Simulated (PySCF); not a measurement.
## Deprotonation sites of acetone

Molecule: acetone, `CC(C)=O` (C3H6O). Optimised structure (Å), atoms numbered from 1:
```
C    -1.2498    0.2676   -0.1932
C    -0.0660   -0.2971    0.5522
C     1.2891   -0.0883   -0.0769
O    -0.1986   -0.8898    1.5978
H    -1.4713   -0.3873   -1.0527
H    -1.0353    1.2680   -0.5989
H    -2.1304    0.3005    0.4607
H     1.5724    0.9726    0.0257
H     2.0431   -0.7089    0.4234
H     1.2664   -0.3095   -1.1553
```

Level of theory: ωB97X-D3(BJ)/ma-def2-TZVP single points in PySCF, grid level 2; every species was optimised with PBE0-D3(BJ)/ma-def2-SVP. Zero-point and thermal terms (298.15 K, 1 bar) come from unscaled PBE0-D3(BJ)/ma-def2-SVP harmonic frequencies, with soft modes damped to free rotors in the entropy.

```tsv
site	product	ΔH(acid) / kJ/mol	ΔG(acid) / kJ/mol
C1 (carbon α to the carbonyl-type group)	[CH2-]C(C)=O	1560	1532
```

ΔH and ΔG refer to AH → A⁻ + H⁺ in the gas phase. Sites whose products fell apart, merged with another or lost in a GFN2-xTB screen aren't listed.

Measured values (NIST Chemistry WebBook, evaluated or the median of agreeing entries): deprotonation enthalpy (ΔH) 1544 kJ/mol (computed 1560, difference 16); gas-phase acidity (ΔG) 1515 kJ/mol (computed 1532, difference 17).

Structures, frequencies and single points took 3.9 min of wall time on 1 thread of Arm Neoverse V1 (shared host), launched as `OMP_NUM_THREADS=1 python redox_run.py task.json out`.
